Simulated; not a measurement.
```yaml
crystal:
  periodic: [false, false, false]
  atoms:
    - {symbol: O, position_ang: [-1.270786, -0.659137, -0.987296]}
    - {symbol: C, position_ang: [-0.375543, -0.627096, -0.227663]}
    - {symbol: Xx, position_ang: [0.130406, -1.694326, 0.361995]}
    - {symbol: C, position_ang: [0.375631, 0.627078, 0.227528]}
    - {symbol: O, position_ang: [1.274330, 0.658488, 0.983102]}
    - {symbol: F, position_ang: [-0.134037, 1.694993, -0.357676]}
basis:
  gaussian: {orbitals: def2-SVPD}
hamiltonian: {xc: {name: wB97}, pseudopotentials: {relativity: none}}
scf: {lower_state_search: full}
```

```sh
$ dft run in.yaml --threads 2 --pin off --events-out ev --progress --plain --max-ram 22528MiB --backend cpu
```

It prints (some lines left out):

```
Error: YAML parse error: error: line 6 column 16: `Xx` is not an element symbol (H … Og, case-exact)
 --> <input>:6:16
4 |     - {symbol: O, position_ang: [-1.270786, -0.659137, -0.987296]}
5 |     - {symbol: C, position_ang: [-0.375543, -0.627096, -0.227663]}
6 |     - {symbol: Xx, position_ang: [0.130406, -1.694326, 0.361995]}
7 |     - {symbol: C, position_ang: [0.375631, 0.627078, 0.227528]}
8 |     - {symbol: O, position_ang: [1.274330, 0.658488, 0.983102]}
```

(1) What is wrong with this run?

## Answers

(1) An element symbol is wrong. The input was rejected before any iteration.
